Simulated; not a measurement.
Input file:

```yaml
crystal:
  periodic: [false, false, false]
  atoms:
    - {symbol: F, position_ang: [0.103236, 0.038389, 1.021375]}
    - {symbol: S, position_ang: [-0.061638, -0.061501, -0.579413]}
    - {symbol: H, position_ang: [0.014982, 1.232913, -0.819097]}
basis:
  gaussian: {orbitals: cc-pVDZ}
correlation: {active_space: {ras: {orbitals: [13, 0, 24], electrons: 26, max_holes: 2, max_particles: 2}, fixed_orbitals: true}}
output: {forces: true}
```

```sh
$ dft run in.yaml --threads 1 --pin off --events-out ev --progress --plain --max-ram 2393MiB
```

Log:

```
367 factors; integrals over basis functions are off by at most 7.5e-4 eV
mean field evaluation 1: about -13537.0010 eV, gradient 1.9e1 eV
mean field evaluation 2: about -13537.0058 eV, gradient 1.9e1 eV
mean field evaluation 4: about -13537.7960 eV, gradient 2.0e0 eV
mean field evaluation 8: about -13537.8065 eV, gradient 2.9e-5 eV
mean field -13537.80645143 eV, -497.5052108352 hartree, gradient 2.5e-6 eV, S^2 0.000000; 0 other end points of the search recorded, 0 dependent functions left out
reference -13537.80645143 eV, -497.5052108352 hartree; 13, 13 occupied and 24, 24 virtual orbitals, 367 factors
state -13546.55867658 eV, -497.8268491772 hartree
the calculation of the forces begins
Total energy: -13546.55867658 eV, -497.8268491772 hartree
Atom 0 at     0.103236     0.038389     1.021375 Å, force     0.159895     0.124199     1.530911 eV/Å
Atom 1 at    -0.061638    -0.061501    -0.579413 Å, force    -0.214532    -0.988429    -1.406337 eV/Å
Atom 2 at     0.014982     1.232913    -0.819097 Å, force     0.054637     0.864230    -0.124574 eV/Å
Dipole moment:    -0.017158     0.187114    -0.322259 e Å
```

Natural occupations: 2.0000 1.9999 1.9999 1.9999 1.9998 1.9998 1.9909 1.9828 1.9817 1.9803 1.9681 1.9675 1.9625 0.0363 0.0232 0.0148 0.0135 0.0111 0.0093 0.0075 0.0073 0.0066 0.0064 0.0056.

Forces (eV/Å):
```
F    0.160  0.124  1.531
S   -0.215 -0.988 -1.406
H    0.055  0.864 -0.125
```

Ran on 1 thread of Arm Neoverse V1, shared host: 5.5 s wall, 0.14 GiB peak host memory.
